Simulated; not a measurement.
Computed with frozen-core CCSD(T)/cc-pVTZ // PBE0-D4/def2-TZVP. The geometry is that of the parent before the electron was removed.

Input:
```yaml
crystal:
  periodic: [false, false, false]
  atoms:
    - { symbol: C, position_ang: [0.764633, -0.000004, -0.000003] }
    - { symbol: S, position_ang: [-0.764633, 0.000004, 0.000003] }
basis:
  gaussian: { orbitals: cc-pVTZ }
correlation:
  method: ccsd_t
total_charge: 1
magnetization:
  spin_polarized: true
  initial_magnetization: 1
```

Output:

```
WARN dft: RAYON_NUM_THREADS=2 ignored (pool sized by the plan → 2); use --threads N
Functional definition: HF
376 factors; integrals over basis functions are off by at most 9.9e-4 eV
mean field evaluation 1: about -11834.5600 eV, gradient 1.1e1 eV
mean field evaluation 2: about -11834.7679 eV, gradient 1.0e1 eV
mean field evaluation 4: about -11835.7436 eV, gradient 3.2e0 eV
mean field evaluation 8: about -11835.9998 eV, gradient 1.3e0 eV
mean field evaluation 16: about -11836.6625 eV, gradient 1.9e-6 eV
mean field evaluation 32: about -11836.6625 eV, gradient 3.9e-6 eV
mean field evaluation 64: about -11835.1880 eV, gradient 3.3e0 eV
mean field evaluation 96: about -11835.0333 eV, gradient 1.1e-2 eV
mean field evaluation 128: about -11835.1633 eV, gradient 1.0e0 eV
mean field evaluation 160: about -11835.0333 eV, gradient 1.1e-2 eV
mean field evaluation 192: about -11835.0333 eV, gradient 1.2e-4 eV
mean field evaluation 224: about -11834.8832 eV, gradient 1.3e0 eV
mean field evaluation 256: about -11827.8080 eV, gradient 7.7e0 eV
mean field evaluation 288: about -11828.3058 eV, gradient 4.1e0 eV
mean field evaluation 320: about -11832.5251 eV, gradient 1.8e-3 eV
mean field evaluation 352: about -11832.6499 eV, gradient 1.6e-2 eV
mean field evaluation 384: about -11835.0294 eV, gradient 2.9e-1 eV
mean field evaluation 416: about -11835.2404 eV, gradient 2.8e0 eV
mean field evaluation 448: about -11835.1024 eV, gradient 3.4e0 eV
mean field evaluation 480: about -11835.5348 eV, gradient 1.4e0 eV
mean field evaluation 512: about -11835.0333 eV, gradient 3.7e-3 eV
mean field evaluation 544: about -11830.7628 eV, gradient 1.1e1 eV
mean field -11836.66247539 eV, -434.9893227926 hartree, gradient 2.7e-6 eV, S^2 1.586327; 11 other end points of the search recorded, 0 dependent functions left out
determinant -11836.66247539 eV, -434.9893227926 hartree, with singles and doubles -11843.95114242 eV, -435.2571763653 hartree
determinant -11835.03328243 eV, -434.9294510556 hartree, with singles and doubles -11842.53083312 eV, -435.2049809615 hartree
6 core orbitals not correlated
reference -11836.66247539 eV, -434.9893227926 hartree; 5, 4 occupied and 53, 54 virtual orbitals, 376 factors
second order -5.88966129 eV of doubles, -0.00000000 eV of singles
cycle   1  -7.25863590 eV  change   -3.9e-1 eV  update   2.7e-2
cycle   2  -7.28350111 eV  change   -2.5e-2 eV  update   8.1e-3
cycle   3  -7.29789220 eV  change   -1.4e-2 eV  update   4.6e-3
cycle   4  -7.31447148 eV  change   -1.7e-2 eV  update   2.8e-3
cycle   5  -7.32741330 eV  change   -1.3e-2 eV  update   1.5e-3
cycle   6  -7.33060889 eV  change   -3.2e-3 eV  update   5.7e-4
cycle   7  -7.33146319 eV  change   -8.5e-4 eV  update   2.2e-4
cycle   8  -7.33164001 eV  change   -1.8e-4 eV  update   1.0e-4
cycle   9  -7.33159316 eV  change    4.7e-5 eV  update   5.2e-5
cycle  10  -7.33156673 eV  change    2.6e-5 eV  update   2.8e-5
cycle  11  -7.33156104 eV  change    5.7e-6 eV  update   1.0e-5
perturbative correction -0.49762879 eV, -0.0182875208 hartree
Total energy: -11844.49166522 eV, -435.2770402122 hartree
```

Cost: around 6 core-seconds (rough).
